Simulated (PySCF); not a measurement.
4-cyanobenzaldehyde radical anion, C8H5NO (charge -1 and doublet state).
SMILES with atom numbers: `[N:1]#[C:2][c:3]1[cH:4][cH:5][c:6]([CH:7]=[O:8])[cH:9][cH:10]1` (hydrogens: H11 on C4; H12 on C5; H13 on C7; H14 on C9; H15 on C10)

Theory: PBE0-D3(BJ)/def2-SVP geometry optimisation, gas phase in PySCF 2.14.0.

(1) List the bond lengths, angles and torsions at this level.

Answers

(1) 
| bond | length (Å) |
| --- | --- |
| N1≡C2 | 1.171 |
| C2–C3 | 1.409 |
| C3–C4 | 1.431 |
| C4–C5 | 1.371 |
| C5–C6 | 1.432 |
| C6–C7 | 1.430 |
| C7=O8 | 1.239 |
| C6–C9 | 1.428 |
| C9–C10 | 1.373 |
| C3–C10 | 1.431 |
| C4–H11 | 1.094 |
| C5–H12 | 1.093 |
| C7–H13 | 1.128 |
| C9–H14 | 1.096 |
| C10–H15 | 1.094 |

A selection of angles:
| angle | degrees |
| --- | --- |
| N1–C2–C3 | 179.9 |
| C2–C3–C4 | 121.3 |
| C2–C3–C10 | 121.3 |
| C4–C3–C10 | 117.5 |
| C3–C4–C5 | 121.2 |
| C4–C5–C6 | 121.6 |
| C5–C6–C7 | 121.0 |
| C5–C6–C9 | 116.8 |
| C7–C6–C9 | 122.2 |
| C6–C7–O8 | 126.7 |
| C6–C9–C10 | 121.9 |
| C3–C10–C9 | 120.9 |

Torsions: C5–C6–C7–O8 0° (synperiplanar).

Of the pairs four or more bonds apart, O8···H12 is among the closest relative to their van der Waals radii: 2.60 Å, 96 % of the sum of Bondi's values. The 10 heavy atoms lie in one plane (0.005 Å rms). C6 (carbon bonded to 3 C) is planar (angles 122.2°, 121.0° and 116.8°, sum 360.0°, 0.00 Å off the plane of its three neighbours). C5 (carbon bonded to 2 C and H) is planar (angles 121.6°, 121.3° and 117.1°, sum 360.0°, 0.00 Å off the plane of its three neighbours). C7 (carbon bonded to C, O and H) is planar (angles 126.7°, 119.8° and 113.5°, sum 360.0°, 0.00 Å off the plane of its three neighbours). The 8 C–C bonds span 1.371 Å (C4–C5, aromatic) to 1.432 Å (C5–C6, aromatic), a spread of 0.061 Å. C3 (carbon bonded to 3 C) is planar (angles 121.3°, 121.3° and 117.5°, sum 360.0°, 0.00 Å off the plane of its three neighbours).

Point group: Cs (every atom within 0.08 Å of its image). No PBE0-D3(BJ)/def2-SVP frequencies stand behind this structure, so it isn't proved a minimum. ⟨S²⟩ = 0.763 (exact for a doublet: 0.75). Whether the extra electron is bound in the gas phase wasn't checked; a finite basis holds it in any case.

One conformer stands for the species.

Timing: the PBE0-D3(BJ)/def2-SVP geometry optimisation behind this (15 atoms in its input) took 1.7 min of wall time on one thread (processor not recorded).
